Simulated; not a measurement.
# C₄H₉ (doublet): from Hartree-Fock to the top rungs, cc-pVQZ

Method: cc-pVQZ, correlated electrons: outside noble gas; program: unnamed code, Gaussian basis.

The runs, in order: UHF; CCSD(T) on ROHF; CCSD(T) on UHF; CISD.

## Step 1: The system

The geometry is an MP2(full)/6-31G* stationary point (not a proven minimum).

13 atoms, charge 0, spin multiplicity 2.

Atoms are counted from 1 here; the program's logs count them from 0.

Bond lengths: C1–C2 1.493 Å, C1–C3 1.493 Å, C1–C4 1.493 Å, C2–H5 1.102 Å, C2–H6 1.094 Å, C2–H7 1.094 Å, C3–H8 1.102 Å, C3–H9 1.094 Å, C3–H10 1.094 Å, C4–H11 1.102 Å, C4–H12 1.094 Å, C4–H13 1.094 Å. Angles: C2–C1–C3 118.0°, C2–C1–C4 118.0°, C3–C1–C4 118.0°, C1–C2–H5 111.5°, C1–C2–H6 111.5°, C1–C2–H7 111.5°, H5–C2–H6 107.0°, H5–C2–H7 107.0°, H6–C2–H7 108.3°, C1–C3–H8 111.5°, C1–C3–H9 111.5°, C1–C3–H10 111.5°, H8–C3–H9 107.0°, H8–C3–H10 107.0°, H9–C3–H10 108.3°, C1–C4–H11 111.5°, C1–C4–H12 111.5°, C1–C4–H13 111.5° and more.

In the tables R marks a restricted open-shell determinant and U an unrestricted one; correlation energies count from the lowest restricted Hartree-Fock solution.

## Step 2: UHF

in.yaml

```yaml
crystal:
  periodic: [false, false, false]
  atoms:
    - {symbol: C, position_ang: [0.000000, 0.000000, 0.178426]}
    - {symbol: C, position_ang: [0.000000, 1.478187, -0.034369]}
    - {symbol: C, position_ang: [1.280147, -0.739093, -0.034369]}
    - {symbol: C, position_ang: [-1.280147, -0.739093, -0.034369]}
    - {symbol: H, position_ang: [0.000000, 1.731496, -1.107295]}
    - {symbol: H, position_ang: [-0.887043, 1.945769, 0.404062]}
    - {symbol: H, position_ang: [0.887043, 1.945769, 0.404062]}
    - {symbol: H, position_ang: [1.499520, -0.865748, -1.107295]}
    - {symbol: H, position_ang: [2.128607, -0.204683, 0.404062]}
    - {symbol: H, position_ang: [1.241564, -1.741086, 0.404062]}
    - {symbol: H, position_ang: [-1.499520, -0.865748, -1.107295]}
    - {symbol: H, position_ang: [-1.241564, -1.741086, 0.404062]}
    - {symbol: H, position_ang: [-2.128607, -0.204683, 0.404062]}
basis:
  gaussian: {orbitals: cc-pVQZ}
magnetization: {spin_polarized: true, initial_magnetization: 1}
hamiltonian: {xc: hf}
output: {orbitals: {seedname: orbitals}}
```

On the command line:

```bash
> dft run in.yaml --threads 1 --pin off --events-out ev --progress --plain --max-ram 3956MiB --backend cpu
```

**Question.** How long does this run take on 1 thread of AMD EPYC 7R13, shared host, and how much memory does it need?

About 34 s, with a peak of 1.5 GiB.
